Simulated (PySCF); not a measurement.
# Ge₂+ (quartet): EPR parameters, part 2 of 2

PySCF 2.14.0. Atoms count from 0. The steps go on from the part before.

## 8. EPR parameters: BP86/pcH-1 Ge:dyall-v2z (grid level 4), spin–orbit

What the job is given:

```
{"job": {"kind": "hepr", "xc": "BP86", "basis": {"default": "pcH-1", "Ge": "dyall-v2z"}, "rel": "so", "grid": 4}, "charge": 1, "multiplicity": 4}
Ge     0.707669     0.949496     0.176302
Ge    -0.690183    -0.978317    -0.188443
```

Method: BP86/pcH-1 Ge:dyall-v2z EPR parameters from three collinear SCF solutions, X2C with spin-orbit coupling, screened-nuclear two-electron part, Gaussian nuclei, gas phase.

What it wrote:

```text
spin-free SCF
coarse grid: 14832 points
cycle   1  E = -4197.9337725244  dE =  1.820e-01  |g| = 4.904e-01  |ddm| = 1.050e+00
cycle   2  E = -4197.9078317996  dE =  2.594e-02  |g| = 8.606e-01  |ddm| = 8.183e-01
cycle   3  E = -4197.9803712709  dE = -7.254e-02  |g| = 6.891e-02  |ddm| = 2.440e-01
cycle   4  E = -4197.9815781205  dE = -1.207e-03  |g| = 1.130e-02  |ddm| = 9.889e-02
cycle   5  E = -4197.9816116586  dE = -3.354e-05  |g| = 3.591e-03  |ddm| = 1.337e-02
cycle   6  E = -4197.9816198522  dE = -8.194e-06  |g| = 2.824e-04  |ddm| = 4.845e-03
final grid: 60376 points
cycle   7  E = -4197.9817682309  dE = -1.894e-07  |g| = 2.778e-04  |ddm| = 8.939e-04
cycle   8  E = -4197.9817681800  dE =  5.093e-08  |g| = 2.675e-04  |ddm| = 7.091e-04
cycle   9  E = -4197.9817682800  dE = -1.000e-07  |g| = 6.383e-05  |ddm| = 3.496e-04
cycle  10  E = -4197.9817682803  dE = -2.810e-10  |g| = 1.718e-05  |ddm| = 1.262e-05
converged SCF energy = -4197.9817682803
two-component SCF, magnetisation along principal axis 1
cycle   1  E = -4197.9071121424  dE = -4.198e+03  |FDS-SDF| = 2.128e+01
cycle   2  E = -4198.0680449622  dE = -1.609e-01  |FDS-SDF| = 6.747e-03
cycle   3  E = -4198.0680449816  dE = -1.945e-08  |FDS-SDF| = 2.358e-03
cycle   4  E = -4198.0680450124  dE = -3.080e-08  |FDS-SDF| = 2.016e-03
cycle   5  E = -4198.0680451522  dE = -1.398e-07  |FDS-SDF| = 8.331e-05
cycle   6  E = -4198.0680451526  dE = -3.765e-10  |FDS-SDF| = 8.084e-06
converged, E = -4198.0680451526
two-component SCF, magnetisation along principal axis 2
cycle   1  E = -4197.9071121425  dE = -4.198e+03  |FDS-SDF| = 2.128e+01
cycle   2  E = -4198.0683449781  dE = -1.612e-01  |FDS-SDF| = 6.811e-03
cycle   3  E = -4198.0683449762  dE =  1.936e-09  |FDS-SDF| = 2.766e-03
cycle   4  E = -4198.0683450099  dE = -3.373e-08  |FDS-SDF| = 2.333e-03
cycle   5  E = -4198.0683452425  dE = -2.325e-07  |FDS-SDF| = 5.354e-05
cycle   6  E = -4198.0683452426  dE = -1.637e-10  |FDS-SDF| = 4.920e-06
converged, E = -4198.0683452426
two-component SCF, magnetisation along principal axis 3
cycle   1  E = -4197.9071121424  dE = -4.198e+03  |FDS-SDF| = 2.128e+01
cycle   2  E = -4198.0683449781  dE = -1.612e-01  |FDS-SDF| = 6.811e-03
cycle   3  E = -4198.0683449761  dE =  2.011e-09  |FDS-SDF| = 2.766e-03
cycle   4  E = -4198.0683450099  dE = -3.379e-08  |FDS-SDF| = 2.333e-03
cycle   5  E = -4198.0683452424  dE = -2.325e-07  |FDS-SDF| = 5.354e-05
cycle   6  E = -4198.0683452426  dE = -1.701e-10  |FDS-SDF| = 4.922e-06
converged, E = -4198.0683452426

g tensor 1.94505 1.94505 2.00171   isotropic 1.96393

Hyperfine (MHz)
atom isotope      a_iso        A1        A2        A3
  0   73Ge        0.74      -6.33       4.28       4.28
  1   73Ge        0.74      -6.33       4.28       4.28

Field gradients (au) and densities at the nuclei (bohr^-3)
atom        Vxx        Vyy        Vzz        centre      nuclear mean
  0 Ge     0.5919     0.5921    -1.1840      29309.312      29279.720
  1 Ge     0.5919     0.5921    -1.1840      29309.312      29279.720
without picture change
  0 Ge                          -1.2190                     45117.962
  1 Ge                          -1.2190                     45117.962
```

Run time: 28 s. Hardware: 1 thread of Arm Neoverse N1, shared host; peak memory 0.6 GiB.

Key values:

```csv
quantity,value
g(iso),1.9639
```

## 9. EPR parameters: PBE0/pcH-1 Ge:dyall-v2z (guess atom), non-relativistic

What the job is given:

```
{"job": {"kind": "hepr", "xc": "PBE0", "basis": {"default": "pcH-1", "Ge": "dyall-v2z"}, "rel": "nr", "scf": {"guess": "atom"}}, "charge": 1, "multiplicity": 4}
Ge     0.707669     0.949496     0.176302
Ge    -0.690183    -0.978317    -0.188443
```

Level: PBE0/pcH-1 Ge:dyall-v2z EPR parameters from three collinear SCF solutions, non-relativistic, Gaussian nuclei, gas phase.

What it wrote:

```text
non-relativistic SCF
final grid: 26080 points
cycle   1  E = -4153.1567935315  dE =  3.254e-01  |g| = 1.833e-01  |ddm| = 1.098e+00
cycle   2  E = -4153.1638580420  dE = -7.065e-03  |g| = 2.573e-01  |ddm| = 4.077e-01
cycle   3  E = -4153.1704883652  dE = -6.630e-03  |g| = 1.640e-02  |ddm| = 7.435e-02
cycle   4  E = -4153.1706008371  dE = -1.125e-04  |g| = 7.698e-03  |ddm| = 3.315e-02
cycle   5  E = -4153.1706132632  dE = -1.243e-05  |g| = 1.090e-03  |ddm| = 5.916e-03
cycle   6  E = -4153.1706140294  dE = -7.662e-07  |g| = 3.014e-04  |ddm| = 1.791e-03
cycle   7  E = -4153.1706140863  dE = -5.694e-08  |g| = 3.109e-05  |ddm| = 3.738e-04
cycle   8  E = -4153.1706140877  dE = -1.366e-09  |g| = 4.886e-06  |ddm| = 7.007e-05
converged SCF energy = -4153.1706140877
two-component SCF, magnetisation along principal axis 1
cycle   1  E = -4153.1706140877  dE = -4.153e+03  |FDS-SDF| = 6.910e-06
cycle   2  E = -4153.1706140877  dE = -5.730e-11  |FDS-SDF| = 2.982e-06
converged, E = -4153.1706140877
two-component SCF, magnetisation along principal axis 2
cycle   1  E = -4153.1706140877  dE = -4.153e+03  |FDS-SDF| = 6.910e-06
cycle   2  E = -4153.1706140877  dE = -7.458e-11  |FDS-SDF| = 2.982e-06
converged, E = -4153.1706140877
two-component SCF, magnetisation along principal axis 3
cycle   1  E = -4153.1706140877  dE = -4.153e+03  |FDS-SDF| = 6.910e-06
cycle   2  E = -4153.1706140877  dE = -1.819e-12  |FDS-SDF| = 2.982e-06
converged, E = -4153.1706140877

Hyperfine (MHz)
atom isotope      a_iso        A1        A2        A3
  0   73Ge        0.88      -3.16       2.89       2.89
  1   73Ge        0.88      -3.16       2.89       2.89

Field gradients (au) and densities at the nuclei (bohr^-3)
atom        Vxx        Vyy        Vzz        centre      nuclear mean
  0 Ge     0.6338     0.6344    -1.2682      22246.994      22233.142
  1 Ge     0.6338     0.6344    -1.2682      22246.994      22233.142
```

Run time: 22 s. Hardware: 1 thread of Arm Neoverse N1, shared host; peak memory 0.63 GiB.

## 10. Summary of results

What follows sums up all 2 parts.

| quantity | value |
| --- | --- |
| point group | Dinfh |
| rotational constants (main isotopes) | 2.36, 2.36 GHz |
| g(iso) (step 5, HF/pcH-1 Ge:dyall-v2z (fitting ratio 3; HF), spin-free) | 2.0025 |
| a(iso) (step 5, HF/pcH-1 Ge:dyall-v2z (fitting ratio 3; HF), spin-free) | 73Ge Ge0 28.1, 73Ge Ge1 28.1 MHz |
| g(iso) (step 8, BP86/pcH-1 Ge:dyall-v2z (grid level 4), spin–orbit) | 1.9639 |
| a(iso) (step 8, BP86/pcH-1 Ge:dyall-v2z (grid level 4), spin–orbit) | 73Ge Ge0 0.7, 73Ge Ge1 0.7 MHz |
| a(iso) (step 9, PBE0/pcH-1 Ge:dyall-v2z (guess atom), non-relativistic) | 73Ge Ge0 0.9, 73Ge Ge1 0.9 MHz |
| runs | 0 failed, 2 ended on unsound input |

With PBE0/def2-SVP, its start was all but relaxed already: 3 steps gained 0.9 meV. Without spin-orbit coupling g stays near the free electron's, so those rows hold no g shift.
